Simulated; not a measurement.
The cluster C6H11. Total charge 0; doublet. Geometry PBE0-D4/def2-SVP, basis def2-TZVP.

| atom | x (Å) | y (Å) | z (Å) |
| --- | --- | --- | --- |
| C1 | 0.670 | 0.543 | 1.067 |
| C2 | -0.383 | 1.354 | 0.319 |
| C3 | 0.360 | -1.391 | -0.529 |
| C4 | -0.792 | -0.656 | -1.121 |
| C5 | 1.365 | -0.447 | 0.138 |
| C6 | -1.423 | 0.447 | -0.344 |
| H7 | 0.856 | -2.018 | -1.288 |
| H8 | -0.880 | 2.066 | 0.998 |
| H9 | 1.410 | 1.214 | 1.533 |
| H10 | -2.066 | 0.014 | 0.456 |
| H11 | 1.904 | 0.115 | -0.645 |
| H12 | -1.330 | -1.093 | -1.968 |
| H13 | -0.012 | -2.102 | 0.243 |
| H14 | 2.123 | -1.029 | 0.686 |
| H15 | 0.188 | -0.009 | 1.895 |
| H16 | 0.117 | 1.957 | -0.459 |
| H17 | -2.105 | 1.033 | -0.981 |

| run | HOMO (eV) | LUMO (eV) |
| --- | --- | --- |
| A | -4.03 | -1.96 |
| B | -4.06 | -2.12 |
| C | -4.47 | -1.44 |
| D | -4.31 | -1.83 |
| E | -5.37 | -0.89 |

The structure comes from a short search, and lower isomers may exist.

HOMO and LUMO are taken over both spins.

**Question.** The runs used B97M-V, PBE, PBE0, r2SCAN, revPBE. Estimate which is which.

**Answer.** A revPBE (0 % exact exchange); B PBE (0 % exact exchange); C r2SCAN (0 % exact exchange); D B97M-V (0 % exact exchange); E PBE0 (25 % exact exchange). Exact exchange lowers occupied and raises empty levels; among semilocal functionals meta-GGAs tend to open the gap a little, and such runs are hard to tell apart. The gap grows from 1.94 eV (PBE) to 4.48 eV (PBE0).

Run times: 5 timed runs behind this (inputs of 17 atoms) took 6 to 25 s of wall time each (median 11 s), on 4 threads of Arm Neoverse V1. Among them: PBE0-D4/def2-TZVP single point, 11 s; B97M-V/def2-TZVP single point, 25 s. Launch command: `dft run in.yaml --threads 4 --pin off --events-out ev --progress --plain --max-ram 4787MiB`. This isn't a like-for-like benchmark. The hosts were shared, and the program was a development build.
